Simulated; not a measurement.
Input:

Input:
```yaml
crystal:
  periodic: [false, false, false]
  atoms:
    - {symbol: C, position_ang: [-0.00957936, 0.00763515, -1.26573338]}
    - {symbol: C, position_ang: [0.00126974, -0.00101203, 0.16777228]}
    - {symbol: N, position_ang: [0.00988189, -0.00787628, 1.30570700]}
    - {symbol: H, position_ang: [0.00633831, 1.04329069, -1.61633999]}
    - {symbol: H, position_ang: [0.87344293, -0.52304743, -1.63235089]}
    - {symbol: H, position_ang: [-0.91661809, -0.49088277, -1.61860927]}
    - {symbol: H, position_ang: [0.01752135, -0.01396524, 2.31511772]}
basis:
  gaussian:
    orbitals: def2-TZVPD
hamiltonian:
  xc: {name: B2GP-PLYP}
total_charge: 1
magnetization: {spin_polarized: false}
correlation: {electrons: outside_noble_gas}
```

### Question
What final total energy does it print?

### Answer
-132.97304 Eh (B2GP-PLYP/def2-TZVPD). The basis has 147 functions.
